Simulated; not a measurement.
Input (RPA@PBE/cc-pV(Q+d)Z): A basis named .json is the Basis Set Exchange file of that set.

Input:
```yaml
crystal:
  periodic: [false, false, false]
  atoms:
    - {symbol: P, position_ang: [0.00000000, 0.00000000, 0.00000000]}
    - {symbol: H, position_ang: [0.01153407, 1.31627200, -0.47059855]}
    - {symbol: H, position_ang: [1.13540986, -0.67067869, -0.46389931]}
    - {symbol: H, position_ang: [-1.14728752, -0.65050087, -0.46340908]}
    - {symbol: H, position_ang: [0.00034359, 0.00490756, 1.39790694]}
basis:
  gaussian:
    orbitals: cc-pV_Q+d_Z.json
hamiltonian:
  xc: pbe
total_charge: 1
magnetization: {spin_polarized: false}
correlation: {method: rpa, electrons: outside_noble_gas}
```

End of the output:

```
integrals: 0.25 GiB planned
1069 factors; integrals over basis functions are off by at most 7.9e-4 eV
mean field: 0.75 GiB planned
mean field evaluation 1: about -9339.7520 eV, gradient 2.4e1 eV
mean field evaluation 2: about -9339.7508 eV, gradient 2.4e1 eV
mean field evaluation 4: about -9341.5496 eV, gradient 1.6e0 eV
mean field evaluation 8: about -9341.5547 eV, gradient 8.7e-3 eV
mean field evaluation 16: about -9341.5547 eV, gradient 9.4e-7 eV
mean field -9341.55474192 eV, -343.2958048324 hartree, gradient 9.4e-7 eV, S^2 0.000000; 0 other end points of the search recorded, 0 dependent functions left out
5 core orbitals not correlated
reference -9328.00145685 eV, -342.7977307928 hartree; 4, 4 occupied and 175, 175 virtual orbitals, 1069 factors
Total energy: -9337.65825733 eV, -343.1526116649 hartree
```
